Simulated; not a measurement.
# One elementary step

Start structure (CH4FNO2, singlet), relaxed at PBE0-D4/def2-TZVP:

```xyz
9
angstrom
H 0.3364 -1.3460 0.5481
N 0.3423 -0.9070 -0.3600
C -0.0461 0.3674 -0.4386
O -0.0002 0.8509 -1.6843
O -0.4119 1.0524 0.5082
H -0.3454 0.1794 1.8202
F -0.2081 -0.5590 2.4194
H 0.6299 -1.4061 -1.1805
H -0.2968 1.7680 -1.6327
```

The step: CH₃NO₂ ([NH2][C]([O])[OH]) + HF → CH₃NO₂ ([NH][C]([OH])[OH]) + HF; bonds formed: H1–F7, O5–H6; bonds broken: H1–N2, H6–F7. Computed with an electronic-structure code (basis: def2-TZVPP and def2-QZVPP); correlated methods freeze the cores. Extrapolation: Hartree–Fock as exp(−7.88 √X), correlation as X^−2.97. Energies below are by CCSD(T) at an estimated basis limit (MP2 extrapolated from triple and quadruple zeta, plus CCSD(T) − MP2 in triple zeta).

Question: What are the electronic barrier and the energy of the step, from the start structure to the end structure? (An estimate is asked for; the value comes from the calculation.)

Answer: By the calculation: Barrier 77.1 kJ/mol; step energy 64.2 kJ/mol (uphill); reverse barrier, their difference, 12.9 kJ/mol. Barrier and step energy count from the start structure, the reverse barrier from the end structure.

The saddle point: One imaginary mode of 743i cm⁻¹.
```json
{"pair": "H1–F7", "start (Å)": "2.10", "saddle (Å)": "1.16", "end (Å)": "1.01"}
{"pair": "O5–H6", "start (Å)": "1.58", "saddle (Å)": "1.04", "end (Å)": "0.99"}
{"pair": "H1–N2", "start (Å)": "1.01", "saddle (Å)": "1.25", "end (Å)": "1.49"}
{"pair": "H6–F7", "start (Å)": "0.96", "saddle (Å)": "1.44", "end (Å)": "1.71"}
```

Zero-point energy (harmonic, PBE0-D4): ZPE is 170.9 kJ/mol at the start and 161.2 kJ/mol at the saddle, so the barrier goes from 77.1 to 67.4 kJ/mol.

The T1 diagnostic stays at or below 0.014.

Labels in which every atom is bracketed show which atoms are joined, not bond orders.

For scale, one of the runs: CCSD(T)/def2-TZVPP, 211 basis functions, launched by `dft run in.yaml --threads 4 --pin off --events-out ev --progress --plain --max-ram 9574MiB`. Time: 89 s of wall clock on 4 CPU threads of an Arm Neoverse V1; the host was shared. Peak host memory: 3.4 GiB.
